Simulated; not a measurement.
## Band gap of fcc Yb at several levels of theory

No measured gap is given here.

```tsv
level (code)	value (eV)	cell (Å³/atom)
LDA	0.00	41.25
BLYP	0.00	41.25
PBE+SOC	0.01 (indirect)	34.25
PBEsol+SOC	0.00	41.25
RPBE	0.00	41.25
PBE-D3(BJ)	0.00	33.01
PBE-D4	0.00	34.10
rVV10	0.00	33.52
r²SCAN-D4	0.00	34.99
r²SCAN+rVV10	0.00	34.28
```

Computed values are for a static lattice. Spin–orbit coupling is included only where a level's name says +SOC; in fcc Yb it can split bands that would otherwise cross near the Fermi level. A gap of zero means that the bands touch or overlap; how far they overlap is not shown.  PBE+SOC, PBE-D3(BJ), PBE-D4, rVV10, r²SCAN-D4, r²SCAN+rVV10: the gap is read on the k mesh of the run alone and can be too large, so the 0.01 eV of PBE+SOC does not show that Yb has a true gap at this level. Values are at the level's own relaxed cell; LDA at the measured cell; BLYP at the measured cell; PBEsol+SOC at the measured cell; RPBE at the measured cell. Cutoffs and k meshes differ between the levels. The program's density-functional and Hartree–Fock values are scalar-relativistic unless marked +SOC, with PAW data made under PBE.

The program is a first-principles code.
